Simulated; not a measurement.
Input (wB97X/def2-TZVPD):

Input:
```yaml
crystal:
  periodic: [false, false, false]
  atoms:
    - {symbol: N, position_ang: [-0.00000000, -0.00000000, -0.59302036]}
    - {symbol: N, position_ang: [0.00000000, 0.00000000, 0.59302036]}
basis:
  gaussian:
    orbitals: def2-TZVPD
hamiltonian:
  xc: {name: wB97X}
```

End of the output:

```
integrals: 0.01 GiB planned
358 factors; their error is unknown
integrals: 0.04 GiB planned
78 factors; integrals over basis functions are off by at most 8.6e-5 eV
mean field: 0.15 GiB planned
mean field evaluation 1: about -2979.9824 eV, gradient 1.2e1 eV
mean field evaluation 2: about -2980.2167 eV, gradient 4.1e0 eV
mean field evaluation 4: about -2980.2453 eV, gradient 9.8e-2 eV
mean field evaluation 8: about -2980.2557 eV, gradient 6.4e-4 eV
mean field -2980.25569944 eV, -109.5223768647 hartree, gradient 3.0e-5 eV, S^2 0.000000; 0 other end points of the search recorded, 0 dependent functions left out
reference -2980.25568194 eV, -109.5223762215 hartree; 7, 7 occupied and 67, 67 virtual orbitals, 358 factors
Total energy: -2980.25568194 eV, -109.5223762215 hartree
```
